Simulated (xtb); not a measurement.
# C4H5O− (SMILES C=C/C=C\[O-]): GFN1-xTB

Aim: the vertical ionisation energy of C4H5O− at GFN1-xTB, from 2 runs. 

The results are computed with xtb 6.7.1.

4 further runs of the same task are left out: 4 set aside as unsound or not needed.

### Step 1. The molecule

C4H5O− has 10 atoms, charge -1, and is taken as a singlet. As SMILES, `C=C/C=C\[O-]`. The coordinates come from a GFN2-xTB relaxation. This is one conformer, not always the lowest.

Bond lengths: C1–C2 1.346 Å, C2–C3 1.414 Å, C3–C4 1.381 Å, C4–O5 1.250 Å, C1–H6 1.081 Å, C1–H7 1.081 Å, C2–H8 1.086 Å, C3–H9 1.087 Å, C4–H10 1.133 Å. Some angles: C1–C2–C3 127.1°, C2–C3–C4 123.8°, C3–C4–O5 129.9°, C1–C2–H8 118.4°, C3–C2–H8 114.5°, C2–C1–H6 121.7°, C2–C1–H7 122.4°, C2–C3–H9 118.3°, C4–C3–H9 117.9°, C3–C4–H10 113.1°.

### Step 2. Energy and forces at GFN1-xTB

File geom.xyz:

```xyz
10

C     -0.89570000    -1.58690000     0.46035000
C     -0.49049000    -0.47696000    -0.18474000
C      0.49688000     0.44179000     0.23852000
C      0.86181000     1.56289000    -0.48101000
O      0.43715000     1.98477000    -1.57864000
H     -0.47157000    -1.87842000     1.41145000
H     -1.65849000    -2.24145000     0.06228000
H     -0.95137000    -0.23548000    -1.13810000
H      0.99974000     0.25791000     1.18426000
H      1.67204000     2.17185000     0.02563000
```

Command:

```console
$ xtb geom.xyz --json --chrg -1 --gfn 1 --grad | tee xtb.out
```

The log of the run:

```text
* xtb version 6.7.1
[...]
          :  # basis functions                  30          :
[...]
          :  # electrons                        28          :
[...]
          :  Hamiltonian                  GFN1-xTB          :
[...]
          :  net charge                         -1          :
          :  unpaired electrons                  0          :
[...]
   *** convergence criteria satisfied after 11 iterations ***
[...]
         ::                     SUMMARY                     ::
         :::::::::::::::::::::::::::::::::::::::::::::::::::::
         :: total energy             -16.031756266473 Eh    ::
         :: gradient norm              0.020432492038 Eh/a0 ::
         :: HOMO-LUMO gap              3.268335046323 eV    ::
         ::.................................................::
         :: SCC energy               -16.242424087711 Eh    ::
         :: -> electrostatic           0.170170446520 Eh    ::
         :: repulsion energy           0.213585191766 Eh    ::
         :: dispersion energy         -0.002917370528 Eh    ::
         :: halogen bond corr.         0.000000000000 Eh    ::
         :: add. restraining           0.000000000000 Eh    ::
         :: total charge              -1.000000000000 e     ::
         :::::::::::::::::::::::::::::::::::::::::::::::::::::
[...]
        14        2.0000           -0.1658755              -4.5137 (HOMO)
        15                         -0.0457664              -1.2454 (LUMO)
[...]
     #   Z sym  total        # sym  WBO       # sym  WBO       # sym  WBO
 ---------------------------------------------------------------------------
     1   6 C    3.923 --     2 C    1.726     7 H    0.984     6 H    0.982
     2   6 C    3.995 --     1 C    1.726     3 C    1.258     8 H    0.971
     3   6 C    3.904 --     4 C    1.418     2 C    1.258     9 H    0.975
                             5 O    0.148
     4   6 C    3.947 --     5 O    1.493     3 C    1.418    10 H    0.938
     5   8 O    1.793 --     4 C    1.493     3 C    0.148
     6   1 H    1.008 --     1 C    0.982
     7   1 H    1.011 --     1 C    0.984
     8   1 H    1.016 --     2 C    0.971
     9   1 H    1.006 --     3 C    0.975
    10   1 H    1.014 --     4 C    0.938
 ---------------------------------------------------------------------------
[...]
          | TOTAL ENERGY              -16.031756266473 Eh   |
          | GRADIENT NORM               0.020432492038 Eh/α |
          | HOMO-LUMO GAP               3.268335046323 eV   |
           -------------------------------------------------
[...]
```

Standard error:

```text
normal termination of xtb
```

It took 0.025 s on 1 thread of Intel Xeon Platinum 8488C (Sapphire Rapids), shared host.

### Step 3. Doublet neutral C4H5O, same level

File mol.coord:

```
$coord
     -1.692627689827     -2.998806387169      0.869935421471  c
     -0.926891766868     -0.901323772402     -0.349108004263  c
      0.938967116804      0.834862104598      0.450737475246  c
      1.628584871464      2.953434062916     -0.908977163206  c
      0.826093775380      3.750671720373     -2.983197249379  o
     -0.891138148590     -3.549699347020      2.667253938603  h
     -3.134091880431     -4.235726622042      0.117692143042  h
     -1.797828743185     -0.444992707827     -2.150697302437  h
      1.889234795833      0.487379264802      2.237927060349  h
      3.159697669419      4.104201683768      0.048433680574  h
$end
```

Command:

```console
$ xtb mol.coord --grad --gfn1 -u 1 > xtb.out
```

The log of the run, cut to the lines that bear on the results:

```text
* xtb version 6.7.1
[...]
[WARNING] Please study the warnings concerning your input carefully
-1- prog_main_parseArguments: The use of '--gfn1' is discouraged, please use '--gfn 1' next time
########################################################################
[...]
          :  # basis functions                  30          :
[...]
          :  # electrons                        27          :
[...]
          :  Hamiltonian                  GFN1-xTB          :
[...]
          :  net charge                          0          :
          :  unpaired electrons                  1          :
[...]
   *** convergence criteria satisfied after 10 iterations ***
[...]
         ::                     SUMMARY                     ::
         :::::::::::::::::::::::::::::::::::::::::::::::::::::
         :: total energy             -15.741697994528 Eh    ::
         :: gradient norm              0.099811447826 Eh/a0 ::
         :: HOMO-LUMO gap              3.461222628512 eV    ::
         ::.................................................::
         :: SCC energy               -15.952365815761 Eh    ::
         :: -> electrostatic           0.054259969837 Eh    ::
         :: repulsion energy           0.213585191761 Eh    ::
         :: dispersion energy         -0.002917370528 Eh    ::
         :: halogen bond corr.         0.000000000000 Eh    ::
         :: add. restraining           0.000000000000 Eh    ::
         :: total charge              -0.000000000000 e     ::
         :::::::::::::::::::::::::::::::::::::::::::::::::::::
[...]
        14        1.0000           -0.4148738             -11.2893 (HOMO)
        15                         -0.2876762              -7.8281 (LUMO)
[...]
          | TOTAL ENERGY              -15.741697994528 Eh   |
          | GRADIENT NORM               0.099811447826 Eh/α |
          | HOMO-LUMO GAP               3.461222628512 eV   |
           -------------------------------------------------
[...]
```

Standard error:

```text
normal termination of xtb
```

Run time: 0.025 s. Hardware: 1 thread of Intel Xeon Platinum 8488C (Sapphire Rapids), shared host.

### Step 4. What came out

Level: GFN1-xTB.

| quantity | value |
| --- | --- |
| singlet C4H5O−: total energy | -16.03176 Eh |
| singlet C4H5O−: HOMO energy | -4.51 eV |
| singlet C4H5O−: LUMO energy | -1.25 eV |
| singlet C4H5O−: HOMO–LUMO gap | 3.27 eV |
| singlet C4H5O−: dispersion energy | -7.66 kJ/mol |
| singlet C4H5O−: largest force on an atom | 0.751 eV/Å |
| doublet neutral C4H5O: total energy | -15.74170 Eh |
| doublet neutral C4H5O: dipole moment | 5.08 D |
| doublet neutral C4H5O: HOMO energy (partly filled) | -11.29 eV |
| doublet neutral C4H5O: LUMO energy | -7.83 eV |
| doublet neutral C4H5O: dispersion energy | -7.66 kJ/mol |
| doublet neutral C4H5O: largest force on an atom | 3.883 eV/Å |
| vertical detachment energy (to the doublet neutral) | 7.893 eV |

Removing an electron at fixed nuclei costs 7.89 eV (762 kJ/mol). The largest force (singlet C4H5O−) is 0.75 eV/Å: the shape isn't a stationary point for this species at this level. No empirical shift is applied, and without it xTB methods put this difference several eV too high. Mulliken charges (singlet C4H5O−) run from -0.67 on O5 to +0.31 on C4.
